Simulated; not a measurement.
The input, for the program:

```yaml
crystal:
  periodic: [false, false, false]
  atoms:
    - {symbol: F, position_ang: [0.000000, -0.371280, 1.337507]}
    - {symbol: Si, position_ang: [0.000000, 0.502304, 0.000000]}
    - {symbol: F, position_ang: [0.000000, -0.371280, -1.337507]}
basis:
  gaussian: {orbitals: cc-pVDZ}
correlation: {active_space: {ras: {orbitals: [9, 0, 30], electrons: 18, max_holes: 2, max_particles: 2}, fixed_orbitals: true}}
accuracy: high
scf: {lower_state_search: light}
```

```sh
$ dft run in.yaml --threads 1 --pin off --events-out ev --progress --plain --max-ram 2393MiB
```

Output:

```
893 factors; integrals over basis functions are off by at most 3.1e-9 eV
mean field evaluation 1: about -13274.0641 eV, gradient 3.3e1 eV
mean field evaluation 2: about -13274.0783 eV, gradient 3.3e1 eV
mean field evaluation 4: about -13276.0261 eV, gradient 1.3e0 eV
mean field evaluation 8: about -13276.0392 eV, gradient 1.3e-4 eV
mean field evaluation 16: about -13276.0392 eV, gradient 2.7e-8 eV
mean field -13276.03923072 eV, -487.8854429063 hartree, gradient 2.7e-8 eV, S^2 0.000000; 0 other end points of the search recorded, 0 dependent functions left out
reference -13276.03923072 eV, -487.8854429063 hartree; 16, 16 occupied and 30, 30 virtual orbitals, 893 factors
state -13287.56567315 eV, -488.3090318527 hartree
Total energy: -13287.56567315 eV, -488.3090318527 hartree
```

Natural occupations: 1.9913 1.9911 1.9818 1.9807 1.9805 1.9795 1.9787 1.9779 1.9592 0.0290 0.0220 0.0199 0.0133 0.0127 0.0108 0.0107 0.0081 0.0076 0.0049 0.0045 0.0032 0.0031 0.0031 0.0031.

Ran on 1 thread of Arm Neoverse V1, shared host: 3 s wall, 0.1 GiB peak host memory.
